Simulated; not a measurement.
Chalcopyrite ZnSiP2, treated with LDA (plane waves, PAW).

Numerical settings: plane-wave cutoff 520 eV, 10×10×10 k mesh, scalar-relativistic PAW data made under PBE.

Cell (measured lattice):

```
CELL_PARAMETERS angstrom
     -2.69960     2.69960     5.21750
      2.69960    -2.69960     5.21750
      2.69960     2.69960    -5.21750
ATOMIC_POSITIONS crystal
  Zn 0.00000 0.00000 0.00000
  Zn 0.75000 0.25000 0.50000
  Si 0.50000 0.50000 0.00000
  Si 0.25000 0.75000 0.50000
  P  0.87500 0.86072 0.48572
  P  0.13928 0.62500 0.01428
  P  0.37500 0.38928 0.51428
  P  0.61072 0.12500 0.98572
```

**Question.** Predict the Young modulus, elastic constant C66, Voigt–Reuss–Hill bulk modulus, elastic constant C44, polycrystal shear modulus (Hill average), elastic constant C11, elastic constant C12, elastic constant C13 and elastic constant C33.

**Answer.** 
Young modulus: 137 GPa
elastic constant C66: 69.6 GPa
Voigt–Reuss–Hill bulk modulus: 81.6 GPa
elastic constant C44: 72.4 GPa
polycrystal shear modulus (Hill average): 56.4 GPa
elastic constant C11: 136 GPa
elastic constant C12: 50.5 GPa
elastic constant C13: 57.3 GPa
elastic constant C33: 131 GPa

Note: the cell isn't this level's own, so it is under some stress, which shifts stiffness and frequencies.

Elastic constants are with the ions relaxed.

Static lattice: no zero-point or thermal effects.

The program is a first-principles code.
